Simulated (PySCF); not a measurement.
# One shape, several levels: doublet NO2F+

Wanted: a comparison of 6 runs (U-r2SCAN/cc-pVTZ, U-revPBE/cc-pVTZ, U-wB97X/cc-pVTZ, UB3LYP/cc-pVTZ, UPBE/cc-pVTZ, UTPSS/cc-pVTZ) of doublet NO2F+. The job is set up through a Python script.

The calculation is run with PySCF 2.14.0.

4 further runs of the same task are left out: 1 that didn't finish, 3 set aside as unsound or not needed. Runs told in other sessions of the task aren't counted.

### 1 Starting point

NO2F+: 4 atoms, total charge +1, spin state doublet. SMILES of the parent species: `O=[N+]([O-])F`. Geometry: relaxed at GFN2-xTB. That shape belongs to the parent species and isn't relaxed for this state.

Bond lengths: O1–N2 1.145 Å, N2–O3 1.145 Å. Angles: O1–N2–O3 140.2°. A long bond or contact: N2–F4 1.545 Å.

### 2 A single-point energy at U-r2SCAN/cc-pVTZ (run 1)

input.py

```python
from pyscf import gto, dft

mol = gto.M(
    atom='''
O    0.188740   0.465950   1.115660
N    0.109710  -0.098240   0.122020
O    0.475520  -1.064170  -0.373030
F   -0.773970   0.696460  -0.864650
''',
    basis='cc-pvtz',
    charge=1,
    verbose=3,
    max_memory=1860,
    spin=1,
)

mf = dft.UKS(mol, xc='r2scan')
mf.grids.level = 5
mf.conv_tol = 1e-10
mf.kernel()
if not mf.converged:
    mf = mf.newton().run(mf.mo_coeff, mf.mo_occ)

etot = mf.e_tot
print(f'total energy: {etot:.8f} hartree')
```

Command:

```bash
OMP_NUM_THREADS=1 python input.py
```

What it wrote:

```text
WARN: HOMO -0.379234025565198 >= LUMO -0.379234025565193

converged SCF energy = -304.399368369697  <S^2> = 0.75967681  2S+1 = 2.0096535
total energy: -304.39936837 hartree
```

Wall time 69 s (1 thread of Intel Xeon Platinum 8488C (Sapphire Rapids), shared host); peak memory 0.72 GiB.

### 3 A single-point energy at U-revPBE/cc-pVTZ (run 2)

job.py

```python
from pyscf import gto, dft

molecule = gto.M(
    atom='O 0.188740 0.465950 1.115660; N 0.109710 -0.098240 0.122020; O 0.475520 -1.064170 -0.373030; F -0.773970 0.696460 -0.864650',
    max_memory=1860,
    verbose=3,
    charge=1,
    basis='cc-pvtz',
    spin=1,
)

calc0 = dft.UKS(molecule, xc='revpbe')
calc0.conv_tol = 1e-10
calc0.grids.level = 5
calc0.kernel()
if not calc0.converged:
    calc0 = calc0.newton().run(calc0.mo_coeff, calc0.mo_occ)

e_tot = calc0.e_tot
print(f'total energy: {e_tot:.8f} hartree')
```

Command:

```bash
OMP_NUM_THREADS=1 python job.py
```

What it wrote:

```text
converged SCF energy = -304.471602817108  <S^2> = 0.75412428  2S+1 = 2.00412
total energy: -304.47160282 hartree
```

It took 31 s on 1 thread of Intel Xeon Platinum 8488C (Sapphire Rapids), shared host; peak memory 0.66 GiB.

Runs 3 to 5 aren't shown in full; the table further down has their settings and results.

### 4 A single-point energy at UTPSS/cc-pVTZ (run 6)

input.py

```python
from pyscf import gto, dft

molecule = gto.M(
    atom='''
O        0.188740       0.465950       1.115660
N        0.109710      -0.098240       0.122020
O        0.475520      -1.064170      -0.373030
F       -0.773970       0.696460      -0.864650
''',
    basis='cc-pvtz',
    spin=1,
    max_memory=1860,
    verbose=3,
    charge=1,
)

mf = dft.UKS(molecule)
mf.xc = 'tpss'
mf.grids.level = 5
mf.conv_tol = 1e-10
mf.kernel()
if not mf.converged:
    mf = mf.newton().run(mf.mo_coeff, mf.mo_occ)

e_final = mf.e_tot
print('Final energy', e_final)
```

Command:

```bash
OMP_NUM_THREADS=1 python input.py
```

What it wrote:

```text
WARN: HOMO -0.36932643321485 >= LUMO -0.369326433214852

converged SCF energy = -304.579674463929  <S^2> = 0.75608055  2S+1 = 2.0060713
Final energy -304.57967446392877
```

Run time: 72 s. Hardware: 1 thread of Intel Xeon Platinum 8488C (Sapphire Rapids), shared host; peak memory 0.72 GiB.

### 5 All runs side by side

```csv
run,level,energy (Eh),HOMO energy (eV),LUMO energy (eV),⟨S²⟩,wall time
1,U-r2SCAN/cc-pVTZ,-304.399368,-18.89,-17.43,0.760,69 s
2,U-revPBE/cc-pVTZ,-304.471603,-18.50,-17.26,0.754,31 s
3,U-wB97X/cc-pVTZ,-304.423359,-22.26,-14.49,0.770,85 s
4,UB3LYP/cc-pVTZ,-304.508014,-19.81,-16.87,0.764,40 s
5,UPBE/cc-pVTZ,-304.263022,-18.61,-17.37,0.754,27 s
6,UTPSS/cc-pVTZ,-304.579674,-18.62,-17.29,0.756,72 s
```

### 6 Outcome

| quantity | value |
| --- | --- |
| run 6: total energy | -304.57967 Eh |
| run 6: HOMO energy (highest over α and β) | -18.62 eV |
| run 6: LUMO energy (lowest over α and β) | -17.29 eV |
| run 6: ⟨S²⟩ | 0.756 |

In words: Totals of different functionals can't be ranked against each other. All runs together took 5.4 min, the longest 85 s.
